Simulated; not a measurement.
Input file for the program: R-wB97M-V/def2-TZVPPD on NH3 (SMILES N) with ghost functions. Files ending in .json are basis or fitting sets from the Basis Set Exchange.

Input:
```yaml
crystal:
  periodic: [false, false, false]
  atoms:
    - {symbol: N, position_ang: [-0.12720197, 0.24709477, 2.61554299]}
    - {symbol: H, position_ang: [-0.98319475, 0.76071413, 2.80691030]}
    - {symbol: H, position_ang: [-0.13814217, -0.61807304, 3.14894342]}
    - {symbol: H, position_ang: [0.66540018, 0.80760897, 2.91680029]}
basis:
  gaussian:
    orbitals: def2-TZVPPD.json
    ghost_atoms:
      - {symbol: F, position_ang: [-1.12754800, -0.83537892, 0.69297262]}
      - {symbol: B, position_ang: [-0.00733229, -0.08964472, 0.96186176]}
      - {symbol: F, position_ang: [0.00315175, 1.14889885, 0.37091927]}
      - {symbol: F, position_ang: [1.17295726, -0.78058983, 0.84861568]}
hamiltonian:
  xc: {name: wB97M-V}
scf: {lower_state_search: off}
```

The head of its log:

```
WARN dft: RAYON_NUM_THREADS=2 ignored (pool sized by the plan → 2); use --threads N
Functional definition: wB97M-V
these checks for a lower state are left out or cut short: stability, starts, cluster_reference, orbital_swaps, neighbouring_geometries, increment
integrals: 0.21 GiB planned
1073 factors; their error is unknown
integrals: 0.24 GiB planned
330 factors; integrals over basis functions are off by at most 4.0e-5 eV
mean field: 1.59 GiB planned
mean field evaluation 1: about -1535.2601 eV, gradient 4.4e1 eV
mean field evaluation 2: about -1535.4731 eV, gradient 4.3e1 eV
```

Predict the final total energy.

-56.5531 hartree.
